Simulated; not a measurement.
The input, for the program:

```yaml
crystal:
  periodic: [false, false, false]
  atoms:
    - {symbol: N, position_ang: [0.015632, 0.005551, -0.068847]}
    - {symbol: H, position_ang: [0.788945, 0.026949, 0.323159]}
    - {symbol: H, position_ang: [-0.555568, 0.789782, 0.306751]}
    - {symbol: H, position_ang: [-0.450604, -0.893873, 0.326814]}
basis:
  gaussian: {orbitals: def2-mTZVP}
magnetization: {spin_polarized: true, initial_magnetization: 0}
correlation: {method: ccsdt, electrons: valence, diis_vectors: 1}
output: {forces: true}
```

```sh
$ dft run in.yaml --threads 1 --pin off --events-out ev --progress --plain --max-ram 2393MiB
```

Question: Roughly how long does this take on 1 thread of Arm Neoverse N1, shared host, and how much host memory?

Answer: 18 s wall and 0.25 GiB.

```
451 factors; integrals over basis functions are off by at most 1.9e-7 eV
mean field evaluation 1: about -1526.6847 eV, gradient 2.3e1 eV
mean field evaluation 2: about -1526.6843 eV, gradient 2.3e1 eV
mean field evaluation 4: about -1528.7004 eV, gradient 1.2e0 eV
mean field evaluation 8: about -1528.7120 eV, gradient 5.1e-4 eV
mean field -1528.71201126 eV, -56.1791302156 hartree, gradient 7.7e-7 eV, S^2 0.000000; 0 other end points of the search recorded, 0 dependent functions left out
1 core orbitals not correlated: weight in the atoms' cores, before any rotation towards them, 1.000 or more for the frozen orbitals, at most 0.000 for the correlated occupied ones
reference -1528.71201126 eV, -56.1791302156 hartree; 4, 4 occupied and 23, 23 virtual orbitals, 451 factors
second order -4.91050970 eV of doubles, -0.00000000 eV of singles
cycle   1  -5.14043743 eV  change   -2.3e-1 eV  update   4.8e-2
cycle   2  -5.35269736 eV  change   -2.1e-1 eV  update   1.8e-2
cycle   3  -5.38772776 eV  change   -3.5e-2 eV  update   7.0e-3
cycle   4  -5.41474513 eV  change   -2.7e-2 eV  update   2.8e-3
cycle   5  -5.41281729 eV  change    1.9e-3 eV  update   1.0e-3
cycle   6  -5.41478706 eV  change   -2.0e-3 eV  update   4.8e-4
cycle   7  -5.41508054 eV  change   -2.9e-4 eV  update   2.7e-4
cycle   8  -5.41553376 eV  change   -4.5e-4 eV  update   1.4e-4
cycle   9  -5.41554264 eV  change   -8.9e-6 eV  update   8.1e-5
cycle  10  -5.41560164 eV  change   -5.9e-5 eV  update   4.2e-5
cycle  11  -5.41561279 eV  change   -1.1e-5 eV  update   2.8e-5
cycle  12  -5.41562988 eV  change   -1.7e-5 eV  update   1.6e-5
cycle  13  -5.41563180 eV  change   -1.9e-6 eV  update   1.1e-5
cycle  14  -5.41563465 eV  change   -2.9e-6 eV  update   5.5e-6
cycle  15  -5.41563486 eV  change   -2.1e-7 eV  update   3.7e-6
cycle  16  -5.41563578 eV  change   -9.2e-7 eV  update   2.2e-6
cycle  17  -5.41563590 eV  change   -1.2e-7 eV  update   1.4e-6
cycle  18  -5.41563616 eV  change   -2.6e-7 eV  update   7.4e-7
the calculation of the forces begins
mean field evaluation 16: about -1528.7132 eV, gradient 3.3e-2 eV
Total energy: -1534.12764742 eV, -56.3781511736 hartree
Atom 0 at     0.015632     0.005551    -0.068847 Å, force   -11.141886    -1.806536    -3.397424 eV/Å
Atom 1 at     0.788945     0.026949     0.323159 Å, force     9.901701     0.532791     4.766980 eV/Å
Atom 2 at    -0.555568     0.789782     0.306751 Å, force     0.467627    -0.624969    -0.361385 eV/Å
Atom 3 at    -0.450604    -0.893873     0.326814 Å, force     0.772557     1.898714    -1.008171 eV/Å
Dipole moment:    -0.025855    -0.005846     0.408919 e Å
```

Forces (eV/Å):
```
N   -11.142  -1.807  -3.397
H     9.902   0.533   4.767
H     0.468  -0.625  -0.361
H     0.773   1.899  -1.008
```
